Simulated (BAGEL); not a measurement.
# singlet [C4H7]+: levels of theory compared

We compute a comparison of 3 runs (B3LYP/6-31G*, PBE0/6-31G*, RI-MP2/6-31G*) of singlet [C4H7]+. 

The results are computed with BAGEL 1.2.2.

3 further runs of the same task are left out: 1 that didn't finish, 2 set aside as unsound or not needed.

## (1) The molecule

[C4H7]+ has 11 atoms, charge +1, and is taken as a singlet. As SMILES of the parent species, `[H]/[C]=C\CC`. The coordinates come from a GFN2-xTB relaxation. This is one conformer, not always the lowest. That shape belongs to the parent species and isn't relaxed for this state.

Bond lengths: C1–C2 1.289 Å, C2–C3 1.524 Å, C3–C4 1.523 Å, C1–H5 1.065 Å, C2–H6 1.085 Å, C3–H7 1.093 Å, C3–H8 1.091 Å, C4–H9 1.088 Å, C4–H10 1.088 Å, C4–H11 1.088 Å. Some angles: C1–C2–C3 126.2°, C2–C3–C4 110.5°, C1–C2–H6 120.8°, C3–C2–H6 113.0°, C2–C1–H5 138.6°, C2–C3–H7 108.0°, C2–C3–H8 109.5°, C4–C3–H7 109.9°, C4–C3–H8 110.2°, C3–C4–H9 110.7°.

## (2) The energy at B3LYP/6-31G(d) (density fitting with qzvpp-jkfit, spherical functions) (run 1)

The input, calc.json:

```json
{ "bagel": [

{
  "title": "molecule",
  "basis": "6-31gs.json",
  "df_basis": "qzvpp-jkfit",
  "angstrom": true,
  "geometry": [
    { "atom": "C", "xyz": [   -1.472640,    1.587390,   -0.436410 ] },
    { "atom": "C", "xyz": [   -0.472090,    1.071700,    0.192110 ] },
    { "atom": "C", "xyz": [    0.505970,    0.042070,   -0.361920 ] },
    { "atom": "C", "xyz": [    0.472600,   -1.230790,    0.474470 ] },
    { "atom": "H", "xyz": [   -1.928020,    1.530240,   -1.397700 ] },
    { "atom": "H", "xyz": [   -0.258280,    1.349800,    1.218830 ] },
    { "atom": "H", "xyz": [    1.507670,    0.478500,   -0.336360 ] },
    { "atom": "H", "xyz": [    0.251450,   -0.181080,   -1.398960 ] },
    { "atom": "H", "xyz": [    0.742950,   -1.019210,    1.506900 ] },
    { "atom": "H", "xyz": [    1.174370,   -1.961500,    0.076730 ] },
    { "atom": "H", "xyz": [   -0.523970,   -1.667120,    0.462310 ] }
  ]
},
{
  "title": "ks",
  "xc_func": "b3lyp",
  "charge": 1
},
{
  "title": "print",
  "file": "orbitals.molden",
  "orbitals": true
}

]}
```

The basis set 6-31G* is read from a file made from the Basis Set Exchange's data (not shown).

The run is started by

```sh
$ BAGEL_NUM_THREADS=1 BAGEL calc.json > calc.out
```

Standard output:

```text
* using 1 threads per process

  ===============================================================
  ===============================================================

  *** Geometry ***

  { "atom" : "C", "xyz" : [     -2.782886,      2.999732,     -0.824695 ] },
  { "atom" : "C", "xyz" : [     -0.892121,      2.025219,      0.363035 ] },
  { "atom" : "C", "xyz" : [      0.956145,      0.079501,     -0.683930 ] },
  { "atom" : "C", "xyz" : [      0.893085,     -2.325856,      0.896618 ] },
  { "atom" : "H", "xyz" : [     -3.643430,      2.891735,     -2.641270 ] },
  { "atom" : "H", "xyz" : [     -0.488078,      2.550752,      2.303255 ] },
  { "atom" : "H", "xyz" : [      2.849083,      0.904234,     -0.635628 ] },
  { "atom" : "H", "xyz" : [      0.475172,     -0.342192,     -2.643651 ] },
  { "atom" : "H", "xyz" : [      1.403972,     -1.926028,      2.847628 ] },
  { "atom" : "H", "xyz" : [      2.219238,     -3.706698,      0.144999 ] },
  { "atom" : "H", "xyz" : [     -0.990160,     -3.150400,      0.873639 ] },

  Number of auxiliary basis functions:      426

  Since a DF basis is specified, we compute 2- and 3-index integrals:
    o Being stored without compression. Storage requirement is 0.017 GB

  Number of basis functions:       70
  Number of electrons      :       31

    * METHOD: MOLECULE                             0.12

  *** Kohn-Sham DFT ***

    * Removing 21313 points whose weight is below 1.00e-10
    * Grid points: 142653

  === Nuclear Repulsion ===
   110.5189145431

       - DIIS with orbital gradients will be used.

  === KS iteration (b3lyp / 6-31gs.json) ===
      0       -127.92628212          0.15426285           0.30
      1       -128.87331095          0.13656318           0.30
      2       -122.30455460          0.17729014           0.36
      3       -153.46081772          0.09395669           0.27
      4       -152.80666426          0.08746215           0.29
      5       -154.91695167          0.06034176           0.30
[... 17 lines of this table left out ...]
     23       -156.21095074          0.00000001           0.29
     24       -156.21095074          0.00000000           0.29
    * SCF iteration converged.

    * Permanent dipole moment:
           (    0.774071,    -1.011694,     0.325124) a.u.

    * METHOD: KS                                   8.43

    * METHOD: PRINT                                0.01

  ===============================================================
```

It took 9 s on 1 thread of Intel Xeon 6975P-C (Granite Rapids), shared host; peak memory 0.44 GiB.

## (3) The energy at PBE0/6-31G(d) (density fitting with qzvpp-jkfit, spherical functions) (run 2)

The input, dft.json:

```json
{ "bagel": [

{
  "title": "molecule",
  "basis": "6-31gs.json",
  "df_basis": "qzvpp-jkfit",
  "angstrom": true,
  "geometry": [
    { "atom": "C", "xyz": [   -1.472640,    1.587390,   -0.436410 ] },
    { "atom": "C", "xyz": [   -0.472090,    1.071700,    0.192110 ] },
    { "atom": "C", "xyz": [    0.505970,    0.042070,   -0.361920 ] },
    { "atom": "C", "xyz": [    0.472600,   -1.230790,    0.474470 ] },
    { "atom": "H", "xyz": [   -1.928020,    1.530240,   -1.397700 ] },
    { "atom": "H", "xyz": [   -0.258280,    1.349800,    1.218830 ] },
    { "atom": "H", "xyz": [    1.507670,    0.478500,   -0.336360 ] },
    { "atom": "H", "xyz": [    0.251450,   -0.181080,   -1.398960 ] },
    { "atom": "H", "xyz": [    0.742950,   -1.019210,    1.506900 ] },
    { "atom": "H", "xyz": [    1.174370,   -1.961500,    0.076730 ] },
    { "atom": "H", "xyz": [   -0.523970,   -1.667120,    0.462310 ] }
  ]
},
{
  "title": "ks",
  "xc_func": "pbe0",
  "charge": 1
},
{
  "title": "print",
  "file": "orbitals.molden",
  "orbitals": true
}

]}
```

The basis set 6-31G* is read from a file made from the Basis Set Exchange's data (not shown).

The run is started by

```sh
$ BAGEL_NUM_THREADS=1 BAGEL dft.json > dft.out
```

Standard output:

```text
* using 1 threads per process

  ===============================================================
  ===============================================================

  *** Geometry ***

  { "atom" : "C", "xyz" : [     -2.782886,      2.999732,     -0.824695 ] },
  { "atom" : "C", "xyz" : [     -0.892121,      2.025219,      0.363035 ] },
  { "atom" : "C", "xyz" : [      0.956145,      0.079501,     -0.683930 ] },
  { "atom" : "C", "xyz" : [      0.893085,     -2.325856,      0.896618 ] },
  { "atom" : "H", "xyz" : [     -3.643430,      2.891735,     -2.641270 ] },
  { "atom" : "H", "xyz" : [     -0.488078,      2.550752,      2.303255 ] },
  { "atom" : "H", "xyz" : [      2.849083,      0.904234,     -0.635628 ] },
  { "atom" : "H", "xyz" : [      0.475172,     -0.342192,     -2.643651 ] },
  { "atom" : "H", "xyz" : [      1.403972,     -1.926028,      2.847628 ] },
  { "atom" : "H", "xyz" : [      2.219238,     -3.706698,      0.144999 ] },
  { "atom" : "H", "xyz" : [     -0.990160,     -3.150400,      0.873639 ] },

  Number of auxiliary basis functions:      426

  Since a DF basis is specified, we compute 2- and 3-index integrals:
    o Being stored without compression. Storage requirement is 0.017 GB

  Number of basis functions:       70
  Number of electrons      :       31

    * METHOD: MOLECULE                             0.13

  *** Kohn-Sham DFT ***

    * Removing 21313 points whose weight is below 1.00e-10
    * Grid points: 142653

  === Nuclear Repulsion ===
   110.5189145431

       - DIIS with orbital gradients will be used.

  === KS iteration (pbe0 / 6-31gs.json) ===
      0       -127.72453995          0.15376466           0.40
      1       -129.01103363          0.13402342           0.51
      2       -122.70970917          0.17624518           0.29
      3       -153.34685903          0.09206804           0.28
      4       -154.18384316          0.07134851           0.29
      5       -154.87130953          0.05741337           0.32
[... 14 lines of this table left out ...]
     20       -156.00601216          0.00000002           0.28
     21       -156.00601216          0.00000001           0.27
    * SCF iteration converged.

    * Permanent dipole moment:
           (    0.789387,    -1.024617,     0.331806) a.u.

    * METHOD: KS                                   7.42

    * METHOD: PRINT                                0.01

  ===============================================================
```

Wall time 8.1 s (1 thread of Intel Xeon 6975P-C (Granite Rapids), shared host); peak memory 0.44 GiB.

## (4) The energy at RI-MP2/6-31G(d) (density fitting with qzvpp-jkfit, spherical functions) (run 3)

The input, job.json:

```json
{ "bagel" : [

{
  "title" : "molecule",
  "basis" : "6-31gs.json",
  "df_basis" : "qzvpp-jkfit",
  "angstrom" : "true",
  "geometry" : [
    { "atom" : "C", "xyz" : [   -1.472640,    1.587390,   -0.436410 ] },
    { "atom" : "C", "xyz" : [   -0.472090,    1.071700,    0.192110 ] },
    { "atom" : "C", "xyz" : [    0.505970,    0.042070,   -0.361920 ] },
    { "atom" : "C", "xyz" : [    0.472600,   -1.230790,    0.474470 ] },
    { "atom" : "H", "xyz" : [   -1.928020,    1.530240,   -1.397700 ] },
    { "atom" : "H", "xyz" : [   -0.258280,    1.349800,    1.218830 ] },
    { "atom" : "H", "xyz" : [    1.507670,    0.478500,   -0.336360 ] },
    { "atom" : "H", "xyz" : [    0.251450,   -0.181080,   -1.398960 ] },
    { "atom" : "H", "xyz" : [    0.742950,   -1.019210,    1.506900 ] },
    { "atom" : "H", "xyz" : [    1.174370,   -1.961500,    0.076730 ] },
    { "atom" : "H", "xyz" : [   -0.523970,   -1.667120,    0.462310 ] }
  ]
},
{
  "title" : "hf",
  "charge" : 1
},
{
  "title" : "mp2",
  "charge" : 1,
  "ncore" : 4
}

]}
```

The basis set 6-31G* is read from a file made from the Basis Set Exchange's data (not shown).

The run is started by

```sh
$ BAGEL_NUM_THREADS=1 BAGEL job.json > job.out
```

Standard output:

```text
* using 1 threads per process

  ===============================================================
  ===============================================================

  *** Geometry ***

  { "atom" : "C", "xyz" : [     -2.782886,      2.999732,     -0.824695 ] },
  { "atom" : "C", "xyz" : [     -0.892121,      2.025219,      0.363035 ] },
  { "atom" : "C", "xyz" : [      0.956145,      0.079501,     -0.683930 ] },
[... 7 lines of this table left out ...]
  { "atom" : "H", "xyz" : [     -0.990160,     -3.150400,      0.873639 ] },

  Number of auxiliary basis functions:      426

  Since a DF basis is specified, we compute 2- and 3-index integrals:
    o Being stored without compression. Storage requirement is 0.017 GB

  Number of basis functions:       70
  Number of electrons      :       31

    * METHOD: MOLECULE                             0.13

  *** RHF ***

  === Nuclear Repulsion ===
   110.5189145431

      * DIIS with orbital gradients will be used.

  === RHF iteration (6-31gs.json) ===
      0       -155.03455331          0.01564668           0.03
      1       -155.12186270          0.00719880           0.02
      2       -155.13921335          0.00324654           0.02
[... 15 lines of this table left out ...]
     18       -155.14492331          0.00000001           0.03
    * SCF iteration converged.

    * Permanent dipole moment:
           (    1.042802,    -1.329672,     0.354038) a.u.

    * METHOD: HF                                   0.54

  *** RHF ***

  === Nuclear Repulsion ===
   110.5189145431

      * DIIS with orbital gradients will be used.

  === RHF iteration (6-31gs.json) ===
      0       -155.14492331          0.00000001           0.03
    * SCF iteration converged.

    * Permanent dipole moment:
           (    1.042802,    -1.329672,     0.354038) a.u.

  === DF-MP2 calculation ===

    * freezing 4 orbitals
    * 3-index integral transformation done
    * assembly done

      MP2 correlation energy:   -0.4807517541      0.02

      MP2 total energy:       -155.6256750609

    * METHOD: MP2                                  0.09

  ===============================================================
```

It took 1.1 s on 1 thread of Intel Xeon 6975P-C (Granite Rapids), shared host; peak memory 0.086 GiB.

## (5) All runs side by side

```tsv
run	level	frozen core orbitals	energy (Eh)	HOMO energy (eV)	LUMO energy (eV)	HOMO–LUMO gap (eV)	wall time
1	B3LYP/6-31G* (density fitting with qzvpp-jkfit, spherical functions)	–	-156.210951	-14.55	-11.14	3.41	9 s
2	PBE0/6-31G* (density fitting with qzvpp-jkfit, spherical functions)	–	-156.006012	-14.80	-10.94	3.86	8.1 s
3	RI-MP2/6-31G* (density fitting with qzvpp-jkfit, spherical functions)	4	-155.625675	–	–	–	1.1 s
```

## (6) Outcome

```
                                          quantity          value
                               run 3: total energy  -155.62568 Eh
run 3: correlation energy (4 core orbitals frozen)     -480.8 mEh
```

In words: Totals of different functionals can't be ranked against each other. All runs together took 18 s, the longest 9 s.
